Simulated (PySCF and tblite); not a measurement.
Computed ¹H and ¹³C shifts (ppm) of 4 molecules with 4 carbons each, averaged over conformers at 298.15 K: GIAO B97-2/pcSseg-1 (IEF-PCM, chloroform) on GFN2-xTB geometries, unscaled, against TMS (¹H), TMS (¹³C) at the same level; H on other atoms than carbon is left out (PySCF, tblite).

P. ¹H: 6.94 (1H), 6.43 (1H), 6.32 (1H), 4.01 (3H) ¹³C: 172.1 (1C), 139.8 (1C), 133.6 (1C), 54.5 (1C)
Q. ¹H: 1.50 (9H) ¹³C: 49.9 (1C), 35.9 (3C)
R. ¹H: 2.50 (2H), 2.23 (3H), 1.05 (3H) ¹³C: 214.8 (1C), 39.9 (1C), 32.6 (1C), 11.2 (1C)
S. ¹H: 4.05 (3H), 2.68 (1H) ¹³C: 158.8 (1C), 82.6 (1C), 76.8 (1C), 55.1 (1C)

The molecules:
1. C4H4O2, SMILES C#CC(=O)OC
2. C4H6O2, SMILES C=CC(=O)OC
3. C4H8O, SMILES CCC(C)=O
4. C4H10S, SMILES CC(C)(C)S

(1) Which spectrum belongs to which molecule?

Unscaled shifts at such levels can be off by 15 ppm or more for ¹³C and 0.8 ppm for ¹H.

For scale, the study of C#CC(=O)OC took 35 s on 1 thread of Arm Neoverse V2 (shared host) (rough), launched as `OMP_NUM_THREADS=1 python ens_run.py task.json out`.

## Answers

(1) P is 2; Q is 4; R is 3; S is 1.

Assigned:
1. [CH:1]#[C:2][C:3](=[O:4])[O:5][CH3:6]: ¹³C: 158.8 (C3), 82.6 (C1), 76.8 (C2), 55.1 (C6) ppm.
2. [CH2:1]=[CH:2][C:3](=[O:4])[O:5][CH3:6]: ¹³C: 172.1 (C3), 139.8 (C1), 133.6 (C2), 54.5 (C6) ppm.
3. [CH3:1][CH2:2][C:3]([CH3:4])=[O:5]: ¹³C: 214.8 (C3), 39.9 (C2), 32.6 (C4), 11.2 (C1) ppm.
4. [CH3:1][C:2]([CH3:3])([CH3:4])[SH:5]: ¹³C: 49.9 (C2), 35.9 (C1/C3/C4) ppm.
